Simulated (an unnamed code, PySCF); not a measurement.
Wanted: the gas-phase enthalpy of formation of CC(C)(F)[SiH3] [2-fluoropropan-2-ylsilane] at 298 K. Reaction (SMILES): CC(C)(F)[SiH3] [2-fluoropropan-2-ylsilane] + 3 C (CH4) -> 2 CC (C2H6) [ethane] + CF (CH3F) + C[SiH3]; bond separation energy.

Geometries: B3LYP-D3(BJ)/def2-TZVP minima from the unnamed code. Correlated levels leave the core frozen unless marked. UHF or UKS for open shells. Spin-orbit coupling is left out. No relativistic terms. CBS marks a two-point X^-3 extrapolation of the correlation energy; Hartree-Fock from the larger set. [CCSD(T)-MP2]/basis is that difference in the basis named. Thermal terms are rigid-rotor harmonic-oscillator values from B3LYP-D3(BJ) frequencies (unnamed code or PySCF) at 298.15 K and 1 atm. 1 Eh = 627.5095 kcal/mol. PBE is always shown; the other two functionals were drawn at random. The atomisation route leaves out scalar relativity and anharmonic zero-point terms, the atoms' spin-orbit terms, and in the frozen-core level the core correlation. Atomic data: G2/97 table in ASE, which holds older values for B and Si.

Tabulated enthalpies of formation of the partners: C (CH4) -17.8 kcal/mol, ATcT 1.112; CC (C2H6) -20.0 kcal/mol, ATcT 1.112; CF (CH3F) -56.5 kcal/mol, ATcT 1.112; C[SiH3] -7.0 kcal/mol, G2/97 table. G2/97 and CRC values are older and not checked against later work.

```tsv
level	computed ΔH of the reaction (kcal/mol)	ΔHf by atomisation and measured atoms (kcal/mol)
PBE/def2-TZVPD (unnamed code)	8.3	-68.1
r2SCAN-D4/def2-TZVPD (unnamed code + dftd4)	11.1	-61.6
wB97M-V/def2-TZVPD (unnamed code)	10.1	-62.3
RI-MP2/CBS(cc-pV(T+d)Z,cc-pV(Q+d)Z)+[CCSD(T)-MP2]/cc-pV(T+d)Z (unnamed code)	10.0	-62.2
```

Problem. Derive ΔHf from the reaction at each level, and compare how far the levels part by the two routes.

Solution. 
The partners sum to -50.1 kcal/mol (products minus other reactants), so ΔHf = (-50.1 - ΔH):
- PBE/def2-TZVPD: -58.4
- r2SCAN-D4/def2-TZVPD: -61.2
- wB97M-V/def2-TZVPD: -60.2
- RI-MP2/CBS(cc-pV(T+d)Z,cc-pV(Q+d)Z)+[CCSD(T)-MP2]/cc-pV(T+d)Z: -60.1
All levels span 2.8 kcal/mol by the reaction and 6.5 by atomisation; without PBE they span 1.1 and 0.7. The target has no sound value in the tables used.
